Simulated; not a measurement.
Species: C2H4O (charge 0, singlet). SMILES: C=CO
Geometry: optimised at B3LYP-D3(BJ)/def2-TZVP.

Wanted: enthalpy of formation at 298 K, in kcal/mol. Set-up: non-relativistic; open shells spin-unrestricted; six Cartesian d functions in 6-31G* and its kin unless marked 5d; no spin-orbit coupling; frozen cores in correlated levels; dispersion terms only where a functional's name holds one. CBS marks a two-point X^-3 extrapolation of the correlation energy; Hartree-Fock from the larger set. The bracket is a focal-point correction in the basis named. First-principles rows: single points at B3LYP-D3(BJ) geometries, with unscaled harmonic terms from B3LYP/6-31G* at its own minima, enthalpies of formation by atomisation with measured atoms.

| species | coefficient | E at PBE/6-31G*, Eh | E at PBE0/def2-TZVPD, Eh | H(298 K) - E, kcal/mol |
|---|---|---|---|---|
| C=CO | +1 | -153.61135 | -153.69616 | 38.31 |
| C atom | -2 | -37.78288 | -37.80543 | - |
| H atom | -4 | -0.49743 | -0.50104 | - |
| O atom | -1 | -74.97380 | -75.01925 | - |

The atoms take no thermal term, since their enthalpies of formation at 0 K are used: the result is the sum of coefficient times E, plus the molecule's thermal term, plus number times (enthalpy of formation minus H(298) - H(0)) over the atoms. Measured values of the atoms (G2/97 table in ASE), kcal/mol:

```csv
atom,number,enthalpy of formation of the gas at 0 K,H(298) - H(0) of the element's standard state
C,2,169.98,0.25
H,4,51.63,1.01
O,1,58.99,1.04
```

Coupled cluster is a level with limits of its own, used here on species with T1 under 0.025 (0.045 for open shells) and stable references: RI-MP2/CBS(aug-cc-pVTZ,aug-cc-pVQZ)+[CCSD(T)-MP2]/aug-cc-pVTZ. Value to compare with, RI-MP2/CBS(aug-cc-pVTZ,aug-cc-pVQZ)+[CCSD(T)-MP2]/aug-cc-pVTZ: -28.0 kcal/mol. 1 Eh = 627.5095 kcal/mol.

Work the quantity out at each level, and compare with RI-MP2/CBS(aug-cc-pVTZ,aug-cc-pVQZ)+[CCSD(T)-MP2]/aug-cc-pVTZ.


- PBE/6-31G*: the sum of coefficient times E is -1.08207 Eh, or -679.01 kcal/mol; the thermal terms add 38.31; the atoms' measured terms add 599.89. Result: -40.8 kcal/mol. Its difference against RI-MP2/CBS(aug-cc-pVTZ,aug-cc-pVQZ)+[CCSD(T)-MP2]/aug-cc-pVTZ is -12.8 kcal/mol.
- PBE0/def2-TZVPD: the sum of coefficient times E is -1.06189 Eh, or -666.35 kcal/mol; the thermal terms add 38.31; the atoms' measured terms add 599.89. Result: -28.1 kcal/mol. Its difference against RI-MP2/CBS(aug-cc-pVTZ,aug-cc-pVQZ)+[CCSD(T)-MP2]/aug-cc-pVTZ is -0.1 kcal/mol.
